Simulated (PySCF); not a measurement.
Molecule: methylamine (NC, CH$_{5}$N).

Geometry (Å), atoms numbered from 1 in this order:
```xyz
7

C    -0.5545    0.0788    0.0008
N     0.8457   -0.0724   -0.3323
H    -1.1540   -0.6511   -0.5663
H    -0.9058    1.0761   -0.3085
H    -0.8198   -0.0429    1.0723
H     1.1813   -0.9902   -0.0469
H     1.4077    0.6021    0.1830
```

Geometry PBE0-D3(BJ)/def2-SVP throughout; GIAO in PySCF, gas phase, one conformer, non-relativistic; equivalent atoms averaged; functional PBE0.

Problem. How do the shifts δ (against TMS, NH3 at the same level) depend on the basis set? (ppm; last column core-seconds on shared hosts with different chips, so compare them loosely)

Solution. 
| basis set | functions | C1 | N2 | H3/H4/H5 | H6/H7 | core-s |
| --- | --- | --- | --- | --- | --- | --- |
| STO-3G | 15 | 34.5 | 5.1 | 1.43 | -0.59 | 0.56 |
| 6-31G | 28 | 29.7 | 12.7 | 2.52 | -0.42 | 1.9 |
| pcSseg-0 | 28 | 34.3 | 14.6 | 2.67 | -0.77 | 1.3 |
| 6-31G* | 38 | 30.1 | 12.4 | 2.35 | -0.42 | 1.5 |
| def2-SVP | 53 | 29.4 | 17.5 | 2.25 | -0.43 | 2.1 |
| cc-pVDZ | 53 | 30.5 | 20.1 | 2.37 | -0.48 | 2 |
| pcSseg-1 | 59 | 31.9 | 19.7 | 2.48 | -0.20 | 2.2 |
| 6-311+G(2d,p) | 84 | 30.5 | 18.7 | 2.51 | -0.12 | 3.1 |
| aug-cc-pVDZ | 91 | 29.4 | 18.8 | 2.58 | 0.05 | 2.9 |
| def2-TZVP | 92 | 31.6 | 19.7 | 2.46 | -0.23 | 3.3 |
| IGLO-III | 120 | 31.6 | 18.9 | 2.51 | -0.02 | 3.7 |
| cc-pVTZ | 130 | 31.0 | 20.6 | 2.45 | -0.15 | 4.4 |
| pcSseg-2 | 142 | 32.3 | 18.9 | 2.51 | 0.08 | 4.1 |
| pcSseg-3 | 309 | 32.2 | 18.9 | 2.48 | 0.13 | 19 |

Problem. Which nucleus moves most, in ppm?

Solution. N2 (amine nitrogen): from 5.1 ppm with STO-3G to 20.6 ppm with cc-pVTZ. The smallest spread is 0.90 ppm, at H6/H7. Proton shifts span only some 12 ppm, so a few tenths of a ppm matter as much there as several ppm in carbon.

Problem. Taking the largest basis, pcSseg-3 (309 functions), as the yardstick, rank the others by their worst heavy-atom deviation.

Solution. pcSseg-2 0.1 ppm (142 functions), IGLO-III 0.6 ppm (120 functions), def2-TZVP 0.8 ppm (92 functions), pcSseg-1 0.8 ppm (59 functions), 6-311+G(2d,p) 1.7 ppm (84 functions), cc-pVTZ 1.7 ppm (130 functions), cc-pVDZ 1.7 ppm (53 functions), aug-cc-pVDZ 2.8 ppm (91 functions), def2-SVP 2.8 ppm (53 functions), pcSseg-0 4.4 ppm (28 functions), 6-31G 6.3 ppm (28 functions), 6-31G* 6.6 ppm (38 functions), STO-3G 13.8 ppm (15 functions).

A small basis that lands close on one nucleus may do so by chance; judge by the trend and by all nuclei.

Hardware used for the timed runs behind this: one thread of Arm Neoverse V2 or Intel Xeon 6975P-C (where recorded). Some machines were shared with other jobs.
